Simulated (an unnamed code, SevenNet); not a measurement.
Lattice constant a of 1T (CdI2-type) TaS2 (undistorted form, which takes a superstructure on cooling) at several levels of theory

No measured value is used here.

```tsv
level (code)	value (Å)
SevenNet-l3i5	3.376
LDA (unnamed code)	3.293
PBE (unnamed code)	3.378
PBE-D4 (unnamed code)	3.342
PBE0 (unnamed code)	3.355
```

Density-functional levels without +SOC have no spin–orbit coupling. SevenNet-l3i5: it is trained on PBE and PBE+U data without a dispersion term, and its cell is close to that of PBE. LDA: LDA has no dispersion term either, though it tends to give short spacings of layers, chains or molecules. PBE: for a layered or molecular solid the relaxed cell lies over 5 % above the published volume, where the minimum can be shallow. PBE, PBE0: the cell comes from a level without a dispersion term, which matters for the spacing of layers, chains or molecules. Cutoffs and k meshes differ between the levels. The unnamed code's density-functional and Hartree–Fock values are scalar-relativistic unless marked +SOC, with PAW data made under PBE.

Machine-learned potentials (SevenNet-l3i5) are trained on DFT data: a solid inside that data is no test of them.

The unnamed code is a program for electronic structure.
